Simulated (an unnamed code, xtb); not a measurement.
# C4H4: which of two isomers lies lower

Structure I: `C=C=C=C`, a singlet. Structure II: `C=C1C=C1`, a singlet. Both are isolated molecules in the gas phase, relaxed with B3LYP-D3(BJ)/def2-SVP.

Runs give these differences E(II) − E(I): GFN2-xTB +13.5 kcal/mol; HF/STO-3G +8.1 kcal/mol (at GFN2-xTB geometries); r2SCAN-D4/def2-SVP +14.9 kcal/mol (at GFN2-xTB geometries).

Problem. Estimate E(II) − E(I) at the level CCSD(T)/def2-TZVP.

Solution. Calculated at CCSD(T)/def2-TZVP: E(II) − E(I) = +16.1 kcal/mol, so structure I lies lower.

How the difference moves with the method:

| level | geometry | E(II) − E(I) (kcal/mol) | departure from the last row (kcal/mol) | job, with rough time for the two |
| --- | --- | --- | --- | --- |
| GFN2-xTB | GFN2-xTB | +13.5 | −2.5 | optimisation |
| HF/STO-3G | GFN2-xTB | +8.1 | −7.9 | single point, 0.94 s |
| r2SCAN-D4/def2-SVP | GFN2-xTB | +14.9 | −1.1 | single point, 7.5 s |
| B3LYP-D3(BJ)/def2-SVP | B3LYP-D3(BJ)/def2-SVP | +16.5 | +0.4 | optimisation, 58 s |
| HF/def2-TZVP | B3LYP-D3(BJ)/def2-SVP | +12.9 | −3.2 | part of the CCSD(T) run |
| MP2/def2-TZVP | B3LYP-D3(BJ)/def2-SVP | +12.6 | −3.4 | part of the CCSD(T) run |
| CCSD(T)/def2-TZVP | B3LYP-D3(BJ)/def2-SVP | +16.1 |  | single point, 2.8 min |

As drawn, II has 2 C–C in place of 1 C=C. Structure I has no ring, II a 3-membered ring.

None of the levels shown reverses the order. The largest departure from CCSD(T)/def2-TZVP is that of HF/STO-3G, 7.9 kcal/mol.

With harmonic frequencies from B3LYP-D3(BJ)/def2-SVP (ideal gas, rigid rotor, one conformer each, 298.15 K, 1 atm): on the last row, ΔE + ΔZPE = +16.6, ΔH = +16.2, ΔG = +16.4 kcal/mol.

The correlated steps freeze 4 core orbitals. Run with the unnamed code, xtb 6.7.1; the last row on 1 thread of AMD EPYC (Zen 3) on a shared host.
